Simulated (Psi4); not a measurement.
# HBS (hydrogen boron sulfide): BCCD(T)/3-21G

What is the energy change on altering one bond length of HBS (hydrogen boron sulfide) at BCCD(T)/3-21G? Input form: a Python script.

The calculation is run with Psi4 1.11.

1 further run of the same task is left out (it didn't finish).

## (1) The system as given

HBS has 3 atoms, charge 0, and is taken as a singlet. As SMILES, `B=S`. The shape is that of a GFN2-xTB optimisation.

Bond lengths: B1–S2 1.592 Å, B1–H3 1.144 Å. Angles: S2–B1–H3 179.9°.

## (2) The energy at BCCD(T)/3-21G

Input file job.py:

```python
import psi4

psi4.set_memory(1600000000)
psi4.set_num_threads(1)
psi4.set_output_file('output.dat', False)

m = psi4.geometry("""
0 1
B     -0.041030    -0.016100     0.142540
S      0.395320     0.146510    -1.379660
H     -0.354300    -0.130410     1.237110
units angstrom
""")

psi4.set_options(dict(basis='3-21G', scf_type='pk'))

E, wfn = psi4.energy("bccd(t)", molecule=m, return_wfn=True)
print(f'bccd(t) energy: {E:.10f} Eh')
```

The run is started by

```sh
$ python job.py
```

output.dat:

```text
[...]
  Running in cs symmetry.
[...]
  Nuclear repulsion =   32.001458659151062
[...]
  Multiplicity = 1
[...]
  Nalpha       = 11
  Nbeta        = 11
[...]
    Number of basis functions: 24
[...]
   @RHF iter   1:  -420.67140484793896   -5.37850e-01   9.98123e-03 DIIS/ADIIS
[...]
   @RHF iter   9:  -420.69691975520823   -5.68434e-13   6.18883e-09 DIIS
[...]
    Orbital Energies [Eh]
    ---------------------
    Doubly Occupied:
       1Ap   -91.308554     2Ap    -8.910546     3Ap    -7.649937
       4Ap    -6.585279     5Ap    -6.581687     1App   -6.581687
       6Ap    -0.999464     7Ap    -0.667897     8Ap    -0.520311
       2App   -0.411876     9Ap    -0.411876
[...]
  @RHF Final Energy:  -420.69691975520823
   => Energetics <=
    Nuclear Repulsion Energy =             32.0014586591510621
    One-Electron Energy =                -644.1385275046699235
    Two-Electron Energy =                 191.4401490903106833
    Total Energy =                       -420.6969197552082278
[...]
 Multipole Moments:
 ------------------------------------------------------------------------------------
     Multipole            Electronic (a.u.)      Nuclear  (a.u.)        Total (a.u.)
 ------------------------------------------------------------------------------------
 L = 1.  Multiply by 2.5417464519 to convert [e a0] to [Debye]
 Dipole X            :          0.0989128           -1.0368395           -0.9379267
 Dipole Y            :          0.0078477           -0.1057839           -0.0979362
 Dipole Z            :          0.0000000            0.0000000            0.0000000
 Magnitude           :                                                    0.9430259
[...]
      * MP2 total energy                      = -420.818878457297217
[...]
      * CCSD total energy                     = -420.830660143775731
[...]
      * CCSD total energy                     = -420.829253565067688
[...]
      * MP2 total energy                      = -420.829268710165820
[...]
      * CCSD total energy                     = -420.829250950558162
[...]
      * CCSD(T) total energy                  = -420.836434299614780
```

The script printed:

```text
bccd(t) energy: -420.8364342996 Eh
```

Run time: 13 s. Hardware: 1 thread of AMD EPYC 9R05 (Zen 5), shared host; peak memory 0.18 GiB.

## (3) The distorted shape

Input file bhs.xyz:

```xyz
3
BHS
B      0.178256     0.063916    -0.623649
S      0.614606     0.226526    -2.145849
H     -0.354300    -0.130410     1.237110
```

Input file run.py:

```python
import psi4

psi4.set_memory('1600 MB')
psi4.set_num_threads(1)
psi4.core.set_output_file('psi4.out', False)

with open('bhs.xyz') as f:
    atoms = ''.join(f.readlines()[2:])
m = psi4.geometry('0 1\n' + atoms + '')

psi4.set_options(dict(basis='3-21G', scf_type='pk'))

e = psi4.energy('bccd(t)')
print('E =', round(e, 9))
```

The run is started by

```sh
$ python run.py
```

psi4.out:

```text
[...]
  Running in cs symmetry.
[...]
  Nuclear repulsion =   30.348570546431873
[...]
  Multiplicity = 1
[...]
  Nalpha       = 11
  Nbeta        = 11
[...]
    Number of basis functions: 24
[...]
   @RHF iter   1:  -420.54280262240928   -5.97828e-01   1.16588e-02 ADIIS/DIIS
[...]
   @RHF iter  10:  -420.57894162170589   -1.02318e-12   2.15819e-09 DIIS
[...]
    Orbital Energies [Eh]
    ---------------------
    Doubly Occupied:
       1Ap   -91.317259     2Ap    -8.919735     3Ap    -7.706865
       4Ap    -6.594500     5Ap    -6.590567     1App   -6.590567
       6Ap    -1.011403     7Ap    -0.564455     8Ap    -0.456486
       2App   -0.419836     9Ap    -0.419836
[...]
  @RHF Final Energy:  -420.57894162170589
   => Energetics <=
    Nuclear Repulsion Energy =             30.3485705464318727
    One-Electron Energy =                -640.6720025824836284
    Two-Electron Energy =                 189.7444904143458189
    Total Energy =                       -420.5789416217058942
[...]
 Multipole Moments:
 ------------------------------------------------------------------------------------
     Multipole            Electronic (a.u.)      Nuclear  (a.u.)        Total (a.u.)
 ------------------------------------------------------------------------------------
 L = 1.  Multiply by 2.5417464519 to convert [e a0] to [Debye]
 Dipole X            :          0.8960521           -1.7836444           -0.8875923
 Dipole Y            :          0.0897218           -0.1820283           -0.0923065
 Dipole Z            :          0.0000000            0.0000000            0.0000000
 Magnitude           :                                                    0.8923792
[...]
      * MP2 total energy                      = -420.715233545675517
[...]
      * CCSD total energy                     = -420.738054143924955
[...]
      * CCSD total energy                     = -420.736406702553211
[...]
      * MP2 total energy                      = -420.728494726670021
[...]
      * CCSD total energy                     = -420.736403036856075
[...]
      * CCSD(T) total energy                  = -420.746015966939865
```

The script printed:

```text
E = -420.746015967
```

Wall time 15 s (1 thread of AMD EPYC 9R05 (Zen 5), shared host); peak memory 0.18 GiB.

## (4) Summary of results

At BCCD(T)/3-21G:

```
                                                         quantity          value
                                        first shape: total energy  -420.83643 Eh
                 first shape: HOMO energy (Hartree–Fock orbitals)      -11.21 eV
                 first shape: LUMO energy (Hartree–Fock orbitals)        2.41 eV
               first shape: HOMO–LUMO gap (Hartree–Fock orbitals)       13.62 eV
                                  first shape: correlation energy     -139.5 mEh
                                    distorted shape: total energy  -420.74602 Eh
             distorted shape: HOMO energy (Hartree–Fock orbitals)      -11.42 eV
             distorted shape: LUMO energy (Hartree–Fock orbitals)        1.27 eV
           distorted shape: HOMO–LUMO gap (Hartree–Fock orbitals)       12.70 eV
                              distorted shape: correlation energy     -167.1 mEh
energy change with the B1–H3 bond stretched from 1.144 to 1.945 Å       2.460 eV
```

In words: With the B1–H3 bond stretched from 1.144 to 1.945 Å the energy rises by 2.46 eV (57 kcal/mol). The first shape isn't relaxed at this level, so the change isn't measured from a minimum.
